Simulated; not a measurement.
Compare A (`C=NC(C)O`) with its isomer B (`NCC1CO1`).

Isolated molecules relaxed with PBE0-D4/def2-TZVP; ΔE leaves out vibrations. CBS: MP2 limit from def2 TZ/QZ plus the TZ coupled-cluster correction, frozen cores. Functionals use def2-TZVPP. B3LYP here is the variant with VWN-RPA as its local correlation; programs differ in this. One conformer a species, not always the lowest.

A:

Z-matrix (Å, degrees):
```
C
N 1 1.447
O 1 1.403 2 108.6
C 1 1.516 2 109.1 3 -122.5
H 1 1.100 2 111.6 3 115.6
C 2 1.257 1 118.2 3 -126.1
H 3 0.964 1 106.8 2 -46.6
H 4 1.091 1 109.4 2 175.3
H 4 1.093 1 110.0 2 55.5
H 4 1.092 1 111.0 2 -64.3
H 6 1.090 2 119.5 1 -179.6
H 6 1.098 2 123.2 1 0.5
```

B:

Z-matrix (Å, degrees):
```
C
C 1 1.505
N 1 1.451 2 114.6
H 1 1.094 2 108.5 3 -122.4
H 1 1.094 2 109.3 3 121.9
O 2 1.418 1 117.0 3 162.6
C 2 1.459 1 121.5 3 94.0
H 2 1.092 1 115.4 3 -58.9
H 3 1.013 1 110.7 2 -55.4
H 3 1.012 1 111.0 2 63.5
H 7 1.088 2 119.1 1 1.2
H 7 1.087 2 120.1 1 -152.1
```

(1) Which isomer does CCSD(T)/CBS put lower? Give the gap. (Best estimate.)

(2) Give E(B) − E(A) in kJ/mol with B3LYP-D4, B3LYP, PBE-D4, CCSD/def2-TZVPP, CCSD(T)/def2-TZVPP, PBE0-D4, B2PLYP. (Best estimate.)

Largest T1 diagnostic: 0.011.

Results:

(1) Computed: A, by 66.3 kJ/mol.

(2) The program gave: B3LYP-D4 69.8, B3LYP 68.3, PBE-D4 53.2, CCSD/def2-TZVPP 66.5, CCSD(T)/def2-TZVPP 67.7, PBE0-D4 49.6, B2PLYP 67.7. None reverses the order clearly.

In def2-TZVPP, CCSD(T) changes the Hartree–Fock value by −9.1 kJ/mol (the triples alone add +1.1 kJ/mol) and MP2 changes it by −16.3 kJ/mol. From PBE to PBE0 (25 % exact exchange), in def2-TZVPP and without D4, E(B) − E(A) moves by −3.4 kJ/mol.

Wall-clock times of runs on species here (12 atoms): PBE-D4/def2-TZVPP single point (2 runs), 1 to 1.9 s each; PBE0-D4/def2-TZVPP single point (2 runs), 0.95 to 2 s each; B3LYP-D4/def2-TZVPP single point (2 runs), 1.6 to 3.1 s each; PBE0-D4/def2-TZVP relaxation (2 runs), 8.5 to 21 s each; CCSD(T)/def2-TZVPP single point (2 runs), 45 s to 2.4 min each. They ran on 4 threads of AMD EPYC 9R45 or Arm Neoverse V2. The hosts were shared, and the program was a development build.
